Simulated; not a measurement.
Input:

Input:
```yaml
crystal:
  periodic: [false, false, false]
  atoms:
    - {symbol: C, position_ang: [-0.00155029, 1.50196649, -0.45166829]}
    - {symbol: S, position_ang: [-0.01239716, 0.12323346, 0.57976964]}
    - {symbol: C, position_ang: [0.01896339, -1.47872388, -0.43190787]}
    - {symbol: H, position_ang: [0.91934809, 1.64260953, -1.02669247]}
    - {symbol: H, position_ang: [-0.90073509, 1.62984334, -1.06289763]}
    - {symbol: H, position_ang: [0.01148869, -2.34173312, 0.24815888]}
    - {symbol: H, position_ang: [-0.85846291, -1.52720035, -1.08442388]}
    - {symbol: H, position_ang: [0.92223725, -1.51471040, -1.04900214]}
basis:
  gaussian:
    orbitals: def2-TZVPD
hamiltonian:
  xc: {name: B97M-V}
total_charge: -1
output: {forces: true}
```

Problem. Predict the final energy.

Solution. -477.31369 Eh (B97M-V/def2-TZVPD). The basis has 165 functions.

It need not be the lowest isomer of its formula. Whether it binds its extra electron was not tested at this geometry.
